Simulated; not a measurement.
**Scan of [GeH3···H···S], triplet**

Starting geometry:

```yaml
atoms:
  - { symbol: Ge, position_ang: [-0.9958, 0.0000, 0.0000] }
  - { symbol: H, position_ang: [-1.5073, 1.4466, 0.0000] }
  - { symbol: H, position_ang: [-1.5073, -0.7233, 1.2528] }
  - { symbol: H, position_ang: [-1.5073, -0.7233, -1.2528] }
  - { symbol: H, position_ang: [0.5385, 0.0000, 0.0000] }
  - { symbol: S, position_ang: [2.3812, 0.0000, 0.0000] }
```

From there atom H5 is moved from one fragment to the other while all else, the fragments' distance too, stays fixed; atoms are numbered as listed. Energies are in kcal/mol, counted from the starting geometry at the same level.

Basis cc-pVDZ. Only valence electrons are correlated (noble-gas cores and the filled d shells of p-block atoms frozen). Prefix R: restricted or restricted open-shell reference. No spin–orbit coupling is included, and no scalar relativity.

For open shells CISD is restricted-active-space CI with the open shells as a complete middle space.

Full CI isn't at hand for all of this; RCCSDT(Q) serves as the reference, and is uncertain by the last step of the cluster series or more.

| distance Ge1-H5 (Å) | CISD |
| --- | --- |
| 1.427 | 1.9 |
| 1.534 | 0.0 |
| 1.600 | 0.9 |
| 1.667 | 2.5 |
| 1.733 | 4.0 |
| 1.799 | 5.0 |
| 1.865 | 5.3 |
| 1.931 | 5.1 |
| 1.997 | 5.2 |

Task: Estimate the RCCSDT(Q) curve in cc-pVDZ from this one, knowing how CISD errs.

Result: The computed RCCSDT(Q) values, in kcal/mol from the starting point, and the error of CISD against them:
```
distance Ge1-H5 (Å)  RCCSDT(Q)  CISD less RCCSDT(Q)
              1.427        2.6                 -0.7
              1.534        0.0                  0.0
              1.600        0.4                  0.5
              1.667        1.4                  1.1
              1.733        2.5                  1.5
              1.799        3.2                  1.8
              1.865        3.5                  1.8
              1.931        3.6                  1.5
              1.997        4.1                  1.1
```

The error spans 2.5 kcal/mol and is largest, 1.8 kcal/mol, at 1.799 Å.

These errors take the starting point as zero, where CISD itself lies 18.3 kcal/mol above RCCSDT(Q) in total energy. In total energy its miss is smallest, 17.6 kcal/mol, at 1.427 and largest, 20.1 kcal/mol, at 1.799 Å.

Cost: 153 timed runs behind this (inputs of 6 atoms; 4 unconverged or failed) lasted 3.5 s to 2.9 min of wall time each (median 17 s), on one thread of Intel Xeon 6975P-C. For example: CCSD(T)/cc-pVDZ (18 runs), 6 to 18 s each; CCSDT(Q)/cc-pVDZ (18 runs), 42 to 57 s each. Launch command: `dft run in.yaml --threads 1 --pin off --events-out ev --progress --plain --max-ram 2393MiB`. This isn't a like-for-like benchmark. The hosts were shared, so the times are rough. The program was a development build.
